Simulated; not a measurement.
Input file:

```yaml
crystal:
  periodic: [false, false, false]
  atoms:
    - {symbol: Sn, position_ang: [0.003009, 0.001589, 0.000366]}
    - {symbol: H, position_ang: [0.850037, 1.025664, 1.024858]}
    - {symbol: H, position_ang: [-1.100046, -1.034063, 1.017879]}
    - {symbol: H, position_ang: [-1.014336, 0.933567, -0.995005]}
    - {symbol: H, position_ang: [0.909906, -1.112262, -1.090888]}
basis:
  gaussian: {orbitals: def2-SVPD}
total_charge: -1
magnetization: {spin_polarized: false, initial_magnetization: 1}
correlation: {method: fic_mrcisd_q, electrons: outside_noble_gas, active_space: {window: {electrons: 3, orbitals: 3}, states: [{multiplicity: 2, weights: [1, 1]}], root: 2}}
scf: {lower_state_search: off}
```

```sh
$ dft run in.yaml --threads 1 --pin off --events-out ev --progress --plain --max-ram 2393MiB
```

Q: One thing in this input was set wrong on purpose, beside settings that are merely unusual. What is the gravest fault, and what does the program do?

A: Root beyond the states. How the run ends: refused.
```
Error: the active space averages no state 2, counted from zero
```

Cost: the calculation behind this (5 atoms in its input) lasted 0.03 s of wall time on one thread of Arm Neoverse V1. The host was shared with other jobs. The program was a development build.
